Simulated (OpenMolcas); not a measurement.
# A workflow on CH5BO (SMILES CBO)

Aim: the energy (HF/ANO-RCC-MB), then a single-point energy (CASSCF(2,2)/ANO-RCC-VDZP), then an energy scan (CASPT2(2,2)/ANO-RCC-VDZP), then an energy scan (SC-NEVPT2(2,2)/ANO-RCC-VDZP), then the energy along one coordinate (MC-PDFT[tPBE](2,2)/ANO-RCC-VDZP) of CH5BO. 

The results are computed with OpenMolcas 26.06.

### 1 Starting point

The species is CH5BO (8 atoms), meant as a singlet with charge 0. SMILES: `CBO`. The shape is that of a PBE0-D4/def2-TZVP optimisation. This is one conformer, not always the lowest.

Bond lengths: C1–B2 1.559 Å, B2–O3 1.357 Å, C1–H4 1.092 Å, C1–H5 1.096 Å, C1–H6 1.096 Å, B2–H7 1.207 Å, O3–H8 0.960 Å. Angles: C1–B2–O3 119.4°, C1–B2–H7 121.8°, O3–B2–H7 118.7°, B2–C1–H4 113.4°, B2–C1–H5 110.2°, B2–C1–H6 110.2°, B2–O3–H8 113.1°, H4–C1–H5 108.7°, H4–C1–H6 108.7°, H5–C1–H6 105.3°.

### 2 The energy at HF/ANO-RCC-MB (DKH2) (run 1)

Input file mol.xyz:

```xyz
8

C     -0.618600     0.710300    -0.324600
B      0.508800    -0.240100     0.180200
O      0.240700    -1.558300     0.355600
H     -1.568300     0.201200    -0.499400
H     -0.308500     1.205100    -1.251900
H     -0.780500     1.520100     0.395700
H      1.620500     0.163100     0.420800
H      0.998200    -2.058400     0.667700
```

Input file step1.inp:

```
* CH5BO Hartree-Fock
>>> EXPORT MOLCAS_PRINT=2
&GATEWAY
COORD=mol.xyz
BASIS=ANO-RCC-MB
GROUP=NoSym
&SEWARD
&SCF
PRORBITALS=0
&LOCALISATION
OCCUPIED
FREEZE
PIPEK-MEZEY
&LOCALISATION
FILEORB=$Project.LocOrb
VIRTUAL
PIPEK-MEZEY
```

Launch:

```console
export MOLCAS_MEM=1860
pymolcas step1.inp > step1.log
```

The program printed, cut to the lines that bear on the results:

```text
--- Start Module: gateway ---
[...]
--- Stop Module: gateway /rc=_RC_ALL_IS_WELL_ ---
[...]
      Basis functions           20
[...]
       Convergence after  10 Iterations
[...]
::    Total SCF energy                               -140.2979299452
[...]
      Total spin, S                                     0.0000000000
[...]
      Total electronic charge=   24.000000
      Total            charge=   -0.000000
[...]
      Dipole Moment (debye):
      Origin of the operator (angstrom)=    0.0452   -0.4088    0.0796
                   X=  1.2587E+00               Y= -3.4813E-02               Z=  3.6687E-01           Total=  1.3116E+00
      Quadrupole Moment (debye*angstrom):
[...]
--- Start Module: localisation ---
[...]
--- Stop Module: localisation /rc=_RC_ALL_IS_WELL_ ---
--- Start Module: localisation ---
[...]
--- Stop Module: localisation /rc=_RC_ALL_IS_WELL_ ---
[...]
```

Run time: 2.1 s. Hardware: 1 thread of Intel Xeon 6975P-C (Granite Rapids), shared host; peak memory 0.38 GiB.

### 3 The energy at CASSCF(2,2)/ANO-RCC-VDZP (DKH2) (run 2)

mol.xyz is that of step 2.

Input file step2.input:

```
* CH5BO CASSCF

&GATEWAY
  Coord = mol.xyz
  Basis = ANO-RCC-MB
  Group = NoSym

&SEWARD

&RASSCF
  FileOrb = $CurrDir/step1.LocOrb
  Alter = 2
  1 5 12
  1 13 15
  Spin = 1
  Nactel = 2 0 0
  Inactive = 11
  Ras2 = 2
  OrbListing = Nothing
>>> COPY $Project.RunFile RUNFIL1
>>> COPY $Project.RasOrb INPORB

&GATEWAY
  Coord = mol.xyz
  Basis = ANO-RCC-VDZP
  Group = NoSym

&SEWARD
>>> COPY $Project.RunFile RUNFIL2

&EXPBAS

&RASSCF
  FileOrb = $Project.ExpOrb
  Spin = 1
  Nactel = 2 0 0
  Inactive = 11
  Ras2 = 2
  OrbListing = Nothing
  OrbAppear = Compact
```

Launch:

```console
export MOLCAS_MEM=1860
pymolcas step2.input > step2.log
```

The program printed, cut to the lines that bear on the results:

```text
--- Start Module: gateway ---
[...]
      Basis functions           20
[...]
      Number of active orbitals                  2
[...]
      Spin quantum number                      0.0
[...]
      Active orbitals                            2
[...]
      Number of CSFs                             3
[...]
      Number of root(s) required                 1
[...]
      Convergence after  8 iterations
[...]
      printout of CI-coefficients larger than  0.05 for root  1
      energy=    -140.312160
      conf/sym  11     Coeff  Weight
             1  20   0.99555 0.99111
             3  02  -0.09427 0.00889
      Natural orbitals and occupation numbers for root  1
      sym 1:   1.982226   0.017774
      ************************************************************************************************************************
      *                                                    Final results                                                     *
[...]
::    RASSCF root number  1 Total energy:   -140.31215977
[...]
      Basis functions           67
[...]
      Convergence after 12 iterations
[...]
::    RASSCF root number  1 Total energy:   -140.52137082
[...]
      Total electronic charge=   24.000000
      Total            charge=   -0.000000
[...]
```

Wall time 8.4 s (1 thread of Intel Xeon 6975P-C (Granite Rapids), shared host); peak memory 0.42 GiB.

### 4 An energy scan at CASPT2(2,2)/ANO-RCC-VDZP (DKH2, ipea shift 0.25 Eh, pt2 variant SS) (run 3)

Input file step3.input:

```
>>> COPY $CurrDir/step2.RasOrb $Project.RasOrb
>>> ForEach K in (1, 2, 3, 4, 5, 6, 7, 8, 9)

&gateway
 coord=$CurrDir/point$K.xyz
 basis=ANO-RCC-VDZP
 group=NoSym

&seward

&rasscf
 fileorb=$Project.RasOrb
 spin=1
 nactel=2 0 0
 inactive=11
 ras2=2
 orblisting=Nothing
 orbappear=Compact

&caspt2
 imaginary=0.2
 frozen=3
>>> EndDo
```

Launch:

```console
export MOLCAS_MEM=1860
pymolcas step3.input > step3.log
```

The program printed:

```text
--- Start Module: gateway ---

                                              &GATEWAY

                       available to each process: 1.9 GB of memory, 1 thread

++    Symmetry information:
      ---------------------

                    Character Table for C1

                             E
                    a        1  x, y, xy, Rz, z, xz, Ry, yz, Rx, I
--

++    Basis set information:
      ----------------------

      Basis set label: C.ANO-RCC...3S2P1D.

      Electronic valence basis set:
      ------------------
      Associated Effective Charge   6.000000 au
      Associated Actual Charge      6.000000 au
      Nuclear Model: Point charge

      Shell  nPrim  nBasis  Cartesian Spherical Contaminant
         s      14       3        X
         p       9       2        X
         d       4       1                 X

      Basis set label: B.ANO-RCC...3S2P1D.

      Electronic valence basis set:
      ------------------
      Associated Effective Charge   5.000000 au
      Associated Actual Charge      5.000000 au
      Nuclear Model: Point charge

      Shell  nPrim  nBasis  Cartesian Spherical Contaminant
         s      14       3        X
         p       9       2        X
         d       5       1                 X

      Basis set label: O.ANO-RCC...3S2P1D.

      Electronic valence basis set:
      ------------------
      Associated Effective Charge   8.000000 au
      Associated Actual Charge      8.000000 au
      Nuclear Model: Point charge

      Shell  nPrim  nBasis  Cartesian Spherical Contaminant
         s      14       3        X
         p       9       2        X
         d       4       1                 X

      Basis set label: H.ANO-RCC...2S1P.

      Electronic valence basis set:
      ------------------
      Associated Effective Charge   1.000000 au
      Associated Actual Charge      1.000000 au
      Nuclear Model: Point charge

      Shell  nPrim  nBasis  Cartesian Spherical Contaminant
         s       8       2        X
         p       4       1        X
--

++    Molecular structure info:
      -------------------------

                    ************************************************
                    **** Cartesian Coordinates / bohr, angstrom ****
                    ************************************************

     Center  Label                x              y              z                     x              y              z
        1      C1              -1.349229       1.245651      -0.646581             -0.713981       0.659170      -0.342156
        2      B2               0.781249      -0.550345       0.307353              0.413419      -0.291230       0.162644
        3      O3               0.274613      -3.041382       0.638811              0.145319      -1.609430       0.338044
[... 4 lines of this table left out ...]
        8      H8               1.706081      -3.986434       1.228594              0.902819      -2.109530       0.650144

                    ***************************************
                    *    InterNuclear Distances / bohr    *
                    ***************************************

               1 C1            2 B2            3 O3            4 H4            5 H5            6 H6
    1 C1       0.000000
    2 B2       2.945254        0.000000
    3 O3       4.761065        2.563554        0.000000
    4 H4       1.855710        4.056534        4.969722        0.000000
    5 H5       2.070845        4.143413        6.129841        3.193933        0.000000
    6 H6       2.070798        4.143217        6.129534        3.194011        3.293004        0.000000
    7 H7       4.577905        2.280497        4.170826        6.091830        5.211236        5.211973
    8 H8       6.342390        3.675691        1.813854        6.752262        7.568999        7.569154

               7 H7            8 H8
    7 H7       0.000000
    8 H8       4.384523        0.000000

                    *******************************************
                    *    InterNuclear Distances / angstrom    *
                    *******************************************

               1 C1            2 B2            3 O3            4 H4            5 H5            6 H6
    1 C1       0.000000
    2 B2       1.558562        0.000000
    3 O3       2.519447        1.356574        0.000000
    4 H4       0.982000        2.146625        2.629864        0.000000
    5 H5       1.095844        2.192600        3.243772        1.690156        0.000000
    6 H6       1.095819        2.192496        3.243610        1.690198        1.742583        0.000000
    7 H7       2.422523        1.206787        2.207106        3.223658        2.757668        2.758057
    8 H8       3.356248        1.945092        0.959850        3.573143        4.005342        4.005424

               7 H7            8 H8
    7 H7       0.000000
    8 H8       2.320189        0.000000

[... 166 lines left out ...]
      Convergence after 10 iterations
[... 12 lines left out ...]
      conf/sym  11     Coeff  Weight
[... 14 lines left out ...]
      RASSCF energy for state  1                   -140.51019027
[... 42 lines left out ...]
      Dipole Moment (debye):
[... 103 lines left out ...]
      Imaginary shift                            0.20
[... 51 lines left out ...]
      Total energy:            -140.9290451891
[... 305 lines left out ...]
                                         RASSCF iterations: Energy and convergence statistics
[... 21 lines left out ...]
      energy=    -140.521377
[... 11 lines left out ...]
++    Final optimization conditions:
[... 17 lines left out ...]
      Von Neumann Entropy (Root   1) =  0.07125
[... 90 lines left out ...]
 ###    WARNING: User changed nr of frozen orbitals.                         ###
[... 88 lines left out ...]
      Reference energy:        -140.5213767974
[... 240 lines left out ...]
      Nuclear repulsion energy =   66.22671262
[... 89 lines left out ...]
      printout of CI-coefficients larger than  0.05 for root  1
[... 9 lines left out ...]
      *                                                    Final results                                                     *
[... 19 lines left out ...]
::    RASSCF root number  1 Total energy:   -140.51710298
[... 79 lines left out ...]
      Spin density orbitals for root   1 are written to the SPDORB.1 file
[... 98 lines left out ...]
  FINAL CASPT2 RESULT:
[... 25 lines left out ...]
::    CASPT2 Root  1     Total energy:   -140.93409541
[... 303 lines left out ...]
      Note: transformation to natural orbitals
[... 8 lines left out ...]
      Natural orbitals and occupation numbers for root  1
[... 20 lines left out ...]
      Final state energy(ies):
[... 81 lines left out ...]
      Natural orbitals for root   1 are written to the RASORB.1 file
[... 72 lines left out ...]
 Compute H0 matrices for state    1
[... 34 lines left out ...]
      Reference weight:           0.88271
[... 313 lines left out ...]
      Convergence after 12 iterations
[... 12 lines left out ...]
      conf/sym  11     Coeff  Weight
[... 14 lines left out ...]
      RASSCF energy for state  1                   -140.46352459
[... 42 lines left out ...]
      Dipole Moment (debye):
[... 101 lines left out ...]
      Imaginary shift                            0.20
[... 49 lines left out ...]
      Total energy:            -140.8767035866
[... 304 lines left out ...]
                                         RASSCF iterations: Energy and convergence statistics
[... 21 lines left out ...]
      energy=    -140.424883
[... 11 lines left out ...]
++    Final optimization conditions:
[... 17 lines left out ...]
      Von Neumann Entropy (Root   1) =  0.37797
[... 88 lines left out ...]
 ###    WARNING: User changed nr of frozen orbitals.                         ###
[... 87 lines left out ...]
      Reference energy:        -140.4248830567
[... 239 lines left out ...]
      Nuclear repulsion energy =   64.26305059
[... 89 lines left out ...]
      printout of CI-coefficients larger than  0.05 for root  1
[... 9 lines left out ...]
      *                                                    Final results                                                     *
[... 19 lines left out ...]
::    RASSCF root number  1 Total energy:   -140.39173215
[... 77 lines left out ...]
      Spin density orbitals for root   1 are written to the SPDORB.1 file
[... 96 lines left out ...]
  FINAL CASPT2 RESULT:
[... 26 lines left out ...]
::    CASPT2 Root  1     Total energy:   -140.79968551
[... 301 lines left out ...]
      Note: transformation to natural orbitals
[... 8 lines left out ...]
      Natural orbitals and occupation numbers for root  1
[... 20 lines left out ...]
      Final state energy(ies):
[... 79 lines left out ...]
      Natural orbitals for root   1 are written to the RASORB.1 file
[... 72 lines left out ...]
 Compute H0 matrices for state    1
[... 32 lines left out ...]
      Reference weight:           0.88357
[... 312 lines left out ...]
      Convergence after  8 iterations
[... 12 lines left out ...]
      conf/sym  11     Coeff  Weight
[... 14 lines left out ...]
      RASSCF energy for state  1                   -140.35830224
[... 42 lines left out ...]
      Dipole Moment (debye):
[... 11 lines left out ...]
      LoProp population analysis for root number:  1
      -----------------------------------------------

++    LoProp analysis:
      ----------------

++    Static properties:
      ------------------

      LoProp Charges per center

                   C1       B2       O3       H4       H5       H6       H7       H8
      Nuclear      6.0000   5.0000   8.0000   1.0000   1.0000   1.0000   1.0000   1.0000
      Electronic  -6.3124  -4.6663  -8.5401  -1.0053  -0.8893  -0.8893  -1.0475  -0.6498

      Total       -0.3124   0.3337  -0.5401  -0.0053   0.1107   0.1107  -0.0475   0.3502
--

      Natural Bond Order analysis for root number:  1

++    Natural Bond Order analysis
      ---------------------------
      Based on LoProp computed density
      -------------------------------------------------------------------------------------
      Atom A       Atom B       Bond Order
      -------------------------------------------------------------------------------------
      NBO located      0.998 non-bonded electrons on atom C1
      NBO located      0.992 non-bonded electrons on atom B2
      NBO located      0.998 non-bonded electrons on atom O3
      The remaining   11.226 electrons are to be considered as diffuse
--

--

      Average orbitals are written to the RASORB file
      Natural orbitals for root   1 are written to the RASORB.1 file
      Spin density orbitals for root   1 are written to the SPDORB.1 file

--- Stop Module: rasscf /rc=_RC_ALL_IS_WELL_ ---
--- Module rasscf spent 1 second ---

--- Start Module: caspt2 ---

                                              &CASPT2

                       available to each process: 1.9 GB of memory, 1 thread

 ###############################################################################
 ###    WARNING: User changed nr of frozen orbitals.                         ###
 ###############################################################################

++    Wave function specifications:
      -----------------------------

      Number of closed shell electrons          16
      Number of electrons in active shells       2
      Max number of holes in RAS1 space          0
      Max number of electrons in RAS3 space      0
      Number of inactive orbitals                8
      Number of active orbitals                  2
      Number of secondary orbitals              54
      Spin quantum number                      0.0
      State symmetry                             1
      Number of CSFs                             3
      Number of CASSCF root(s) available         1
      CASPT2 state passed to geometry opt.       1
      A file JOBMIX will be created
      This is a CASSCF or RASSCF reference function
--

++    Orbital specifications:
      -----------------------

      Symmetry species                           1
                                                 a
      Frozen orbitals                            3
      Inactive orbitals                          8
      Active orbitals                            2
      Secondary orbitals                        54
      Deleted orbitals                           0
      Number of basis functions                 67
--

++    CASPT2 specifications:
      ----------------------

      Type of calculation                        SS-CASPT2
      Fock operator                              state-specific
      IPEA shift                                 0.25
      Real shift                                 0.00
      Imaginary shift                            0.20
      The input orbitals will be transformed to quasi-canonical
--

--------------------------------------------------------------------------------
 Estimated memory requirements:
  POLY3 :                   250070
  RHS:                      311652
  SIGMA :                   356920
  PRPCTL:                        0
 Available workspace:    232487458

++ CASPT2 computation for group   1

********************************************************************************
 Multi-State initialization phase begins for group   1
--------------------------------------------------------------------------------
********************************************************************************
 Compute H0 matrices for state    1
--------------------------------------------------------------------------------
--------------------------------------------------------------------------------
 H0 matrices have been computed.

********************************************************************************
  CASPT2 EQUATION SOLUTION
--------------------------------------------------------------------------------

  Total nr of CASPT2 parameters:
   Before reduction:      157070
   After  reduction:      150469

 Variance of |WF0>:       1.4693343689

 The contributions to the second order correlation energy in atomic units.
-----------------------------------------------------------------------------------------------------------------------------
  IT.      VJTU        VJTI        ATVX        AIVX        VJAI        BVAT        BJAT        BJAI        TOTAL       RNORM
-----------------------------------------------------------------------------------------------------------------------------
   1     0.000000   -0.000059    0.000000   -0.005909   -0.007507   -0.000233   -0.032536   -0.354711   -0.400956    0.001156
   2     0.000000   -0.000060    0.000000   -0.005949   -0.007512   -0.000233   -0.032564   -0.354721   -0.401039    0.000123
   3     0.000000   -0.000060    0.000000   -0.005950   -0.007511   -0.000233   -0.032564   -0.354720   -0.401038    0.000016
   4     0.000000   -0.000060    0.000000   -0.005950   -0.007511   -0.000233   -0.032563   -0.354719   -0.401037    0.000002
-----------------------------------------------------------------------------------------------------------------------------

  FINAL CASPT2 RESULT:

      Reference energy:        -140.3583022373
      E2 (Non-variational):      -0.4010370718
      Shift correction:          -0.0019890724
      E2 (Variational):          -0.4030261442
      Total energy:            -140.7613283815
      Residual norm:              0.0000002167
      Reference weight:           0.88463

      Contributions to the CASPT2 correlation energy
      Active & Virtual Only:         -0.0002333005
      One Inactive Excited:          -0.0385131335
      Two Inactive Excited:          -0.3622906378

++ Denominators, etc.
--------------------------------------------------------------------------------------------------------------
 Report on small energy denominators, large coefficients, and large energy contributions.
CASE  SYMM ACTIVE-MIX  NON-ACTIVE INDICES          DENOMINATOR     RHS VALUE       COEFFICIENT     CONTRIBUTION
BJAIP    1  Se1.016 In1.010 Se1.016 In1.010         1.35566883      0.03474657     -0.02508461     -0.00087160
--

   (Skipping property calculation,
    use PROP keyword to activate)
--

  Total CASPT2 energies:
::    CASPT2 Root  1     Total energy:   -140.76132838

  A NEW JOBIPH FILE NAMED 'JOBMIX' IS PREPARED.
********************************************************************************
--- Stop Module: caspt2 /rc=_RC_ALL_IS_WELL_ ---

>>> END FOREACH

.##################.
.# Happy landing! #.
.##################.

    Timing: Wall=58.26 User=49.51 System=8.57
```

Run time: 59 s. Hardware: 1 thread of Intel Xeon 6975P-C (Granite Rapids), shared host; peak memory 0.43 GiB.

The scan, from its lowest point:

| H4–C1 (Å) | energy (kJ/mol) |
| --- | --- |
| 0.982 | 27.1 |
| 1.092 | 0.0 |
| 1.201 | 13.8 |
| 1.365 | 70.2 |
| 1.583 | 164.5 |
| 1.856 | 272.7 |
| 2.183 | 366.7 |
| 2.620 | 434.7 |
| 3.275 | 467.4 |

[end of part 1 of 3]
